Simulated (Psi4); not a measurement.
**HF/cc-pVDZ run of C2H5NS (SMILES [H]/N=C(/C)S)**

What is the energy change on altering one bond length of C2H5NS at HF/cc-pVDZ? 

Program for the calculation: Psi4 1.11.

### Step 1. The system as given

C2H5NS: 9 atoms, total charge 0, spin state singlet. SMILES: `[H]/N=C(/C)S`. Geometry: relaxed at PBE0-D4/def2-TZVP. This is one conformer, not always the lowest.

Bond lengths: C1–C2 1.494 Å, C2–N3 1.262 Å, C2–S4 1.781 Å, C1–H5 1.093 Å, C1–H6 1.093 Å, C1–H7 1.089 Å, N3–H8 1.019 Å, S4–H9 1.342 Å. Some angles: C1–C2–N3 121.1°, C1–C2–S4 116.7°, N3–C2–S4 122.2°, C2–C1–H5 110.6°, C2–C1–H6 110.6°, C2–C1–H7 108.9°, C2–N3–H8 112.9°, C2–S4–H9 97.8°, H5–C1–H6 107.8°, H5–C1–H7 109.5°.

### Step 2. Energy and forces at HF/cc-pVDZ

The input, calc.py:

```python
import psi4

psi4.set_memory(1600000000)
psi4.set_num_threads(1)
psi4.core.set_output_file('psi4.out', False)

m = psi4.geometry("""
C      0.539700     0.823300    -0.338400
C     -0.043800    -0.522700    -0.054500
N      0.371500    -1.552400    -0.654500
S     -1.341500    -0.591100     1.162800
H      0.969200     1.255300     0.568800
H     -0.231300     1.507700    -0.700900
H      1.316700     0.718700    -1.094000
H     -0.111800    -2.401800    -0.366400
H     -1.380200     0.716700     1.459800
symmetry c1
""")

psi4.set_options({
    'basis': 'cc-pVDZ',
    'puream': True,
    'e_convergence': 1e-09,
    'd_convergence': 1e-08,
    'scf_type': 'pk',
})

result, w = psi4.gradient("hf", return_wfn=True)
print('gradient / Eh bohr^-1')
print(result.np.round(6))
print(f'energy = {w.energy():.10f} Eh')
```

Launch:

```bash
$ python calc.py
```

psi4.out:

```text
[...]
  Running in c1 symmetry.
[...]
  Nuclear repulsion =  154.765682074114466
[...]
  Multiplicity = 1
[...]
  Nalpha       = 20
  Nbeta        = 20
[...]
    Number of basis functions: 85
[...]
   @RHF iter   1:  -530.48196031823363   -4.55703e-01   5.59415e-03 ADIIS/DIIS
[...]
   @RHF iter  13:  -530.62322429760513   -2.61480e-12   3.60427e-09 DIIS
[...]
    Orbital Energies [Eh]
    ---------------------
    Doubly Occupied:
       1A    -91.970958     2A    -15.554661     3A    -11.323946
       4A    -11.246387     5A     -8.975542     6A     -6.657473
       7A     -6.656038     8A     -6.653756     9A     -1.231172
      10A     -1.031530    11A     -0.973014    12A     -0.757449
      13A     -0.658200    14A     -0.605348    15A     -0.600017
      16A     -0.565023    17A     -0.488063    18A     -0.468986
      19A     -0.413422    20A     -0.365001
[...]
  @RHF Final Energy:  -530.62322429760513
   => Energetics <=
    Nuclear Repulsion Energy =            154.7656820741144656
    One-Electron Energy =               -1036.3858349986051053
    Two-Electron Energy =                 350.9969286268855626
    Total Energy =                       -530.6232242976050202
[...]
 Multipole Moments:
 ------------------------------------------------------------------------------------
     Multipole            Electronic (a.u.)      Nuclear  (a.u.)        Total (a.u.)
 ------------------------------------------------------------------------------------
 L = 1.  Multiply by 2.5417464519 to convert [e a0] to [Debye]
 Dipole X            :         -2.6757242            2.4484268           -0.2272974
 Dipole Y            :         -3.1415158            3.8849040            0.7433882
 Dipole Z            :          1.9101960           -1.5464687            0.3637272
 Magnitude           :                                                    0.8582468
[...]
  -Total Gradient:
     Atom            X                  Y                   Z
    ------   -----------------  -----------------  -----------------
       1       -0.003802089696    -0.006098675920     0.002439254804
       2       -0.007709178938     0.019234071656     0.011136177117
       3        0.007639928530    -0.007960125942    -0.008834336161
       4        0.005392072790    -0.002089705659    -0.005512725001
       5        0.000011057627     0.000585469712     0.000535171739
       6       -0.000425853535     0.000690360163     0.000065636364
       7        0.000706282750    -0.000061934021    -0.000679910716
       8       -0.002732254140    -0.007111001406     0.001164025844
       9        0.000920034620     0.002811541418    -0.000313293988
[...]
```

On the terminal:

```text
gradient / Eh bohr^-1
[[-3.8020e-03 -6.0990e-03  2.4390e-03]
 [-7.7090e-03  1.9234e-02  1.1136e-02]
 [ 7.6400e-03 -7.9600e-03 -8.8340e-03]
 [ 5.3920e-03 -2.0900e-03 -5.5130e-03]
 [ 1.1000e-05  5.8500e-04  5.3500e-04]
 [-4.2600e-04  6.9000e-04  6.6000e-05]
 [ 7.0600e-04 -6.2000e-05 -6.8000e-04]
 [-2.7320e-03 -7.1110e-03  1.1640e-03]
 [ 9.2000e-04  2.8120e-03 -3.1300e-04]]
energy = -530.6232242976 Eh
```

Run time: 15 s. Hardware: 1 thread of Intel Xeon Platinum 8375C at 2.90GHz (Ice Lake), shared host; peak memory 0.37 GiB.

### Step 3. The distorted shape: the energy at HF/cc-pVDZ

The input, job.inp:

```
memory 1600 mb

molecule geom {
  0 1
  C      2.24604154     1.62044015    -1.78967269
  C      1.14338635    -0.92313121    -1.25317944
  N      1.92818961    -2.86898220    -2.38701511
  S     -2.53506760    -1.11701711     2.19737354
  H      3.05767891     2.43680184    -0.07531314
  H      0.78906270     2.91376871    -2.47469841
  H      3.71435874     1.42277480    -3.21754974
  H      1.01488497    -4.47411557    -1.84258502
  H     -2.60820000     1.35436671     2.75862220
  units au
  symmetry c1
  no_reorient
  no_com
}

set globals {
  puream true
  e_convergence 1e-09
  d_convergence 1e-08
  scf_type pk
}

e, wfn = energy('hf/cc-pVDZ', return_wfn=True)
oeprop(wfn, 'WIBERG_LOWDIN_INDICES', 'DIPOLE', 'QUADRUPOLE')
print_variables()
```

Launch:

```bash
$ psi4 -i job.inp -o job.out -n 1
```

job.out:

```text
[...]
  Running in c1 symmetry.
[...]
  Nuclear repulsion =  132.842180188624212
[...]
  Multiplicity = 1
[...]
  Nalpha       = 20
  Nbeta        = 20
[...]
    Number of basis functions: 85
[...]
   @RHF iter   1:  -530.39581188702891   -1.07016e+00   5.25479e-03 DIIS/ADIIS
[...]
   @RHF iter  14:  -530.52881227213868   -1.47793e-12   1.97858e-09 DIIS
[...]
    Orbital Energies [Eh]
    ---------------------
    Doubly Occupied:
       1A    -91.945727     2A    -15.614456     3A    -11.394015
       4A    -11.279738     5A     -8.942117     6A     -6.623703
       7A     -6.622471     8A     -6.620130     9A     -1.259852
      10A     -1.032001    11A     -0.902871    12A     -0.790885
      13A     -0.654927    14A     -0.618082    15A     -0.606645
      16A     -0.547338    17A     -0.495485    18A     -0.477405
      19A     -0.346031    20A     -0.339544
[...]
  @RHF Final Energy:  -530.52881227213868
   => Energetics <=
    Nuclear Repulsion Energy =            132.8421801886242122
    One-Electron Energy =                -992.5151331122544889
    Two-Electron Energy =                 329.1441406514916252
    Total Energy =                       -530.5288122721386799
[...]
 Multipole Moments:
 ------------------------------------------------------------------------------------
     Multipole            Electronic (a.u.)      Nuclear  (a.u.)        Total (a.u.)
 ------------------------------------------------------------------------------------
 L = 1.  Multiply by 2.5417464519 to convert [e a0] to [Debye]
 Dipole X            :          1.5086062           -0.7594017            0.7492046
 Dipole Y            :         30.7834555          -30.1176990            0.6657565
 Dipole Z            :          4.0817123           -4.6597660           -0.5780537
 Magnitude           :                                                    1.1570157
 L = 2.  Multiply by 1.3450342976 to convert [e a0^2] to [Debye ang]
 Quadrupole XX       :       -225.2417698          198.5638795          -26.6778903
 Quadrupole XY       :        -28.9033989           29.0499400            0.1465410
[...]
```

It took 5.4 s on 1 thread of Intel Xeon Platinum 8375C at 2.90GHz (Ice Lake), shared host; peak memory 0.39 GiB.

### Step 4. Outcome

At HF/cc-pVDZ:

| quantity | value |
| --- | --- |
| first shape: total energy | -530.62322 Eh |
| first shape: dipole moment | 2.18 D |
| first shape: HOMO energy | -9.93 eV |
| first shape: LUMO energy | 3.89 eV |
| first shape: HOMO–LUMO gap | 13.83 eV |
| first shape: largest force on an atom | 1.210 eV/Å |
| distorted shape: total energy | -530.52881 Eh |
| distorted shape: dipole moment | 2.94 D |
| distorted shape: HOMO energy | -9.24 eV |
| distorted shape: LUMO energy | 0.62 eV |
| distorted shape: HOMO–LUMO gap | 9.86 eV |
| energy change with the C2–S4 bond stretched from 1.781 to 2.671 Å | 2.569 eV |

One bond (distorted shape) is far stretched, which a spin-restricted single reference describes badly; a broken-symmetry solution may lie lower. With the C2–S4 bond stretched from 1.781 to 2.671 Å the energy rises by 2.57 eV (59 kcal/mol). The first shape isn't relaxed at this level, so the change isn't measured from a minimum. A restricted reference can't describe the breaking bond well at this length. The largest force (first shape) is 1.21 eV/Å: the shape isn't a stationary point for this species at this level.
